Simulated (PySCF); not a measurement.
# H2Mg (SMILES [H][Mg][H]): levels of theory compared

Aim: a comparison of 6 runs (RPA/ccECP-cc-pVDZ, RPA@PBE/ccECP-cc-pVDZ, MP2/ccECP-cc-pVDZ, CISD/ccECP-cc-pVDZ, CCSD(T)/ccECP-cc-pVDZ, FCI/ccECP-cc-pVDZ) of H2Mg. 

Program for the calculation: PySCF 2.14.0.

**1. Starting point**

H2Mg has 3 atoms, charge 0, and is taken as a singlet. SMILES: `[H][Mg][H]`. The shape was changed from the relaxed one by the stated rule. At this shape the atoms don't form one bonded unit as the SMILES string has it.

Bond lengths: Mg1–H2 1.630 Å.

**2. A single-point energy at RPA/ccECP-cc-pVDZ (core potential) (run 1)**

Input file geometry.xyz:

```xyz
3

Mg    -0.011974    -0.016112     1.307041
H     -0.030554    -0.038292     2.936801
H      0.016880     0.021220    -1.631680
```

Input file run.py:

```python
from pyscf import gto
from pyscf.gw.rpa import RPA

mol = gto.Mole()
mol.atom = 'geometry.xyz'
mol.max_memory = 1860
mol.verbose = 4
mol.charge = 0
mol.ecp = {'Mg': 'ccecp', 'H': 'ccecp'}
mol.basis = 'ccecp-cc-pvdz'
mol.build()

myscf = mol.RHF()
myscf.conv_tol = 1e-10
myscf.kernel()
if not myscf.converged:
    myscf = myscf.newton().run(myscf.mo_coeff, myscf.mo_occ)

rpa = RPA(myscf)
rpa.kernel()
e_exx = myscf.e_tot
e_tot = e_exx + rpa.e_corr
print(f'total energy: {e_tot:.8f} hartree')
```

On the command line:

```console
$ OMP_NUM_THREADS=1 python run.py
```

The log of the run:

```text
PySCF version 2.14.0

[INPUT] num. atoms = 3
[INPUT] num. electrons = 4
[INPUT] charge = 0
[INPUT] spin (= nelec alpha-beta = 2S) = 0
[INPUT] symmetry False subgroup None
[INPUT] Mole.unit = angstrom
[INPUT] Symbol           X                Y                Z      unit          X                Y                Z       unit  Magmom
[INPUT]  1 Mg    -0.011974000000  -0.016112000000   1.307041000000 AA   -0.022627580616  -0.030447267319   2.469949523578 Bohr   0.0
[INPUT]  2 H     -0.030554000000  -0.038292000000   2.936801000000 AA   -0.057738692010  -0.072361392762   5.549749572349 Bohr   0.0
[INPUT]  3 H      0.016880000000   0.021220000000  -1.631680000000 AA    0.031898576983   0.040099988363  -3.083428322930 Bohr   0.0

[... 42 lines left out ...]
converged SCF energy = -1.81865535470467
[... 9 lines left out ...]
WARN: Even tempered Gaussians are generated as DF auxbasis for  H Mg
[... 10 lines left out ...]
total energy: -1.89691103 hartree
```

Run time: 0.64 s. Hardware: 1 thread of Arm Neoverse V2, shared host; peak memory 0.13 GiB.

**3. The energy at RPA@PBE/ccECP-cc-pVDZ (core potential) (run 2)**

Input file calc.py:

```python
from pyscf import gto, dft
from pyscf.gw.rpa import RPA

system = gto.M(
    atom=[
    ('Mg', (-0.011974, -0.016112, 1.307041)),
    ('H', (-0.030554, -0.038292, 2.936801)),
    ('H', (0.016880, 0.021220, -1.631680)),
],
    max_memory=1860,
    basis='ccecp-cc-pvdz',
    verbose=3,
    charge=0,
    ecp={'Mg': 'ccecp', 'H': 'ccecp'},
)

ks = dft.RKS(system, xc='pbe')
ks.grids.level = 5
ks.conv_tol = 1e-10
ks.kernel()
if not ks.converged:
    ks = ks.newton().run(ks.mo_coeff, ks.mo_occ)

rpa = RPA(ks)
rpa.kernel()
e_exx = ks.to_hf().energy_tot(ks.make_rdm1())
etot = e_exx + rpa.e_corr
print(f'total energy: {etot:.8f} hartree')
```

On the command line:

```console
$ OMP_NUM_THREADS=1 python calc.py
```

The log of the run:

```text
converged SCF energy = -1.90578817311502

WARN: Even tempered Gaussians are generated as DF auxbasis for  Mg H

E(RPA) = -1.94548866174875  E_corr = -0.135360775586469  E_hf = -1.81012788616228
total energy: -1.94548512 hartree
```

Wall time 1.7 s (1 thread of Arm Neoverse V2, shared host); peak memory 0.18 GiB.

Run 3 isn't shown in full; the table further down has it.

**4. The energy at CISD/ccECP-cc-pVDZ (core potential) (run 4)**

Input file mol.xyz:

```xyz
3

Mg    -0.011974    -0.016112     1.307041
H     -0.030554    -0.038292     2.936801
H      0.016880     0.021220    -1.631680
```

Input file input.py:

```python
from pyscf import gto, ci

mol = gto.M(
    atom='mol.xyz',
    verbose=4,
    spin=0,
    basis='ccecp-cc-pvdz',
    ecp='ccecp',
    max_memory=1860,
)

hf = mol.RHF()
hf.conv_tol = 1e-10
hf.kernel()
if not hf.converged:
    hf = hf.newton().run(hf.mo_coeff, hf.mo_occ)

cisd = ci.CISD(hf)
cisd.kernel()
etot = cisd.e_tot
print('E(%s) = %.9f' % ('CISD', etot))
```

On the command line:

```console
$ OMP_NUM_THREADS=1 python input.py
```

The log of the run:

```text
PySCF version 2.14.0

[INPUT] num. atoms = 3
[INPUT] num. electrons = 4
[INPUT] charge = 0
[INPUT] spin (= nelec alpha-beta = 2S) = 0
[INPUT] symmetry False subgroup None
[INPUT] Mole.unit = angstrom
[INPUT] Symbol           X                Y                Z      unit          X                Y                Z       unit  Magmom
[INPUT]  1 Mg    -0.011974000000  -0.016112000000   1.307041000000 AA   -0.022627580616  -0.030447267319   2.469949523578 Bohr   0.0
[INPUT]  2 H     -0.030554000000  -0.038292000000   2.936801000000 AA   -0.057738692010  -0.072361392762   5.549749572349 Bohr   0.0
[INPUT]  3 H      0.016880000000   0.021220000000  -1.631680000000 AA    0.031898576983   0.040099988363  -3.083428322930 Bohr   0.0

nuclear repulsion = 1.12520138600004
number of shells = 11
number of NR pGTOs = 73
number of NR cGTOs = 23
basis = ccecp-cc-pvdz
ecp = ccecp

******** <class 'pyscf.scf.hf.RHF'> ********
method = RHF
initial guess = minao
damping factor = 0
level_shift factor = 0
DIIS = <class 'pyscf.scf.diis.CDIIS'>
diis_start_cycle = 1
diis_space = 8
diis_damp = 0
SCF conv_tol = 1e-10
SCF conv_tol_grad = None
SCF max_cycles = 50
direct_scf = True
direct_scf_tol = 1e-13
Set gradient conv threshold to 1e-05
Initial guess from minao.
init E= -1.53869262980156
  HOMO = -0.21209483184302  LUMO = -0.054878256601488  gap/eV = 4.27808
cycle= 1 E= -1.78370823598862  delta_E= -0.245  |g|= 0.179  |ddm|= 1.93
  HOMO = -0.254675379847973  LUMO = 0.00706376971480973  gap/eV = 7.12229
cycle= 2 E= -1.81590970685958  delta_E= -0.0322  |g|= 0.0456  |ddm|= 0.507
  HOMO = -0.296032794107037  LUMO = 0.0161299740827676  gap/eV = 8.49438
cycle= 3 E= -1.81840053521761  delta_E= -0.00249  |g|= 0.0134  |ddm|= 0.15
  HOMO = -0.291970529668961  LUMO = 0.0160623590529185  gap/eV = 8.38200
cycle= 4 E= -1.81865444267864  delta_E= -0.000254  |g|= 0.000989  |ddm|= 0.0586
  HOMO = -0.291311388658653  LUMO = 0.0160513784531785  gap/eV = 8.36377
cycle= 5 E= -1.81865534151056  delta_E= -8.99e-07  |g|= 0.000101  |ddm|= 0.00578
  HOMO = -0.291365151689877  LUMO = 0.0160374940614921  gap/eV = 8.36485
cycle= 6 E= -1.81865535397181  delta_E= -1.25e-08  |g|= 2.23e-05  |ddm|= 0.000585
  HOMO = -0.291371576223468  LUMO = 0.0160394605608003  gap/eV = 8.36508
cycle= 7 E= -1.81865535469632  delta_E= -7.25e-10  |g|= 2.46e-06  |ddm|= 0.00017
  HOMO = -0.291371347711835  LUMO = 0.0160399712957783  gap/eV = 8.36509
cycle= 8 E= -1.81865535470454  delta_E= -8.22e-12  |g|= 3.29e-07  |ddm|= 1.7e-05
  HOMO = -0.291371403262186  LUMO = 0.0160400173685915  gap/eV = 8.36509
Extra cycle  E= -1.81865535470467  delta_E= -1.26e-13  |g|= 1.07e-07  |ddm|= 1.32e-06
converged SCF energy = -1.81865535470467

******** <class 'pyscf.ci.cisd.RCISD'> ********
CISD nocc = 2, nmo = 23
max_cycle = 50
direct = 0
conv_tol = 1e-09
max_cycle = 50
max_space = 12
lindep = 0
nroots = 1
Init t2, MP2 energy = -0.0506495038859152
RCISD converged
E(RCISD) = -1.892159601275258  E_corr = -0.07350424657058635
E(CISD) = -1.892159601
```

It took 0.64 s on 1 thread of Arm Neoverse V2, shared host; peak memory 0.13 GiB.

Run 5 isn't shown in full; the table further down has it.

**5. The energy at FCI/ccECP-cc-pVDZ (core potential) (run 6)**

Input file run.py:

```python
from pyscf import gto, scf, mcscf
from pyscf import fci

mol = gto.M(
    atom='Mg -0.011974 -0.016112 1.307041; H -0.030554 -0.038292 2.936801; H 0.016880 0.021220 -1.631680',
    ecp={'Mg': 'ccecp', 'H': 'ccecp'},
    max_memory=1860,
    verbose=4,
    basis='ccecp-cc-pvdz',
)

hf = scf.RHF(mol)
hf.conv_tol = 1e-10
hf.kernel()
if not hf.converged:
    hf = hf.newton().run(hf.mo_coeff, hf.mo_occ)

cas = mcscf.CASCI(hf, hf.mo_coeff.shape[-1] - 0, (mol.nelec[0] - 0, mol.nelec[1] - 0))  # full CI above the frozen core
cas.fcisolver = fci.direct_spin0.FCI(mol)  # even spin states alone
cas.kernel()
print('<S^2> = %.4f' % cas.fcisolver.spin_square(cas.ci, cas.ncas, cas.nelecas)[0])
e_tot = cas.e_tot
print('Final energy', e_tot)
```

On the command line:

```console
$ OMP_NUM_THREADS=1 python run.py
```

The log of the run:

```text
PySCF version 2.14.0

[INPUT] num. atoms = 3
[INPUT] num. electrons = 4
[INPUT] charge = 0
[INPUT] spin (= nelec alpha-beta = 2S) = 0
[INPUT] symmetry False subgroup None
[INPUT] Mole.unit = angstrom
[INPUT] Symbol           X                Y                Z      unit          X                Y                Z       unit  Magmom
[INPUT]  1 Mg    -0.011974000000  -0.016112000000   1.307041000000 AA   -0.022627580616  -0.030447267319   2.469949523578 Bohr   0.0
[INPUT]  2 H     -0.030554000000  -0.038292000000   2.936801000000 AA   -0.057738692010  -0.072361392762   5.549749572349 Bohr   0.0
[INPUT]  3 H      0.016880000000   0.021220000000  -1.631680000000 AA    0.031898576983   0.040099988363  -3.083428322930 Bohr   0.0

[... 42 lines left out ...]
converged SCF energy = -1.81865535470467
[... 1 line left out ...]
******** <class 'pyscf.mcscf.casci.CASCI'> ********
CAS (2e+2e, 23o), ncore = 0, nvir = 0
natorb = False
canonicalization = True
sorting_mo_energy = False
******** <class 'pyscf.fci.direct_spin0.FCISolver'> ********
max. cycles = 100
conv_tol = 1e-10
davidson only = False
linear dependence = 1e-14
level shift = 0.001
max iter space = 12
nroots = 1
pspace_size = 400
spin = None
Density matrix diagonal elements [1.94881466e+00 1.77922265e+00 3.33510452e-03 3.17757590e-03
 1.75184944e-01 1.24582677e-02 3.90180838e-03 3.90185026e-03
 9.83316279e-03 2.43850467e-02 7.11699957e-05 7.11699511e-05
 3.60204818e-03 3.60318895e-03 2.59296543e-03 1.15218722e-02
 8.23012574e-03 6.38270550e-04 6.38270665e-04 1.53571390e-03
 1.54002095e-03 7.00329906e-04 1.03977977e-03]
CASCI converged
CASCI E = -1.89693472198275  E(CI) = -3.02213610798279  S^2 = 0.0000000
<S^2> = 0.0000
Final energy -1.896934721982749
```

Wall time 6.9 s (1 thread of Arm Neoverse V2, shared host); peak memory 0.13 GiB.

**6. The series**

```tsv
run	level	integration grid	energy (Eh)	dipole moment (D) of the reference	HOMO energy (eV)	LUMO energy (eV)	wall time
1	RPA/ccECP-cc-pVDZ (core potential)	–	-1.896911	3.24	-7.93	0.44	0.64 s
2	RPA@PBE/ccECP-cc-pVDZ (core potential)	5	-1.945485	2.52	-5.06	-2.68	1.7 s
3	MP2/ccECP-cc-pVDZ (core potential)	–	-1.869305	3.24	-7.93	0.44	0.6 s
4	CISD/ccECP-cc-pVDZ (core potential)	–	-1.892160	3.24	-7.93	0.44	0.64 s
5	CCSD(T)/ccECP-cc-pVDZ (core potential)	–	-1.896452	3.24	-7.93	0.44	0.66 s
6	FCI/ccECP-cc-pVDZ (core potential)	–	-1.896935	3.24	-7.93	0.44	6.9 s
```

**7. Summary of results**

| quantity | value |
| --- | --- |
| run 6: total energy | -1.89693 Eh |
| run 6: dipole moment (Hartree–Fock density) | 3.24 D |
| run 6: HOMO energy (Hartree–Fock orbitals) | -7.93 eV |
| run 6: LUMO energy (Hartree–Fock orbitals) | 0.44 eV |
| run 6: HOMO–LUMO gap (Hartree–Fock orbitals) | 8.37 eV |
| run 6: correlation energy | -78.3 mEh |

What this shows: Against full CI in this basis: MP2 +27.6 mEh; CISD +4.8 mEh; CCSD(T) +0.5 mEh. All runs together took 11 s, the longest 6.9 s.
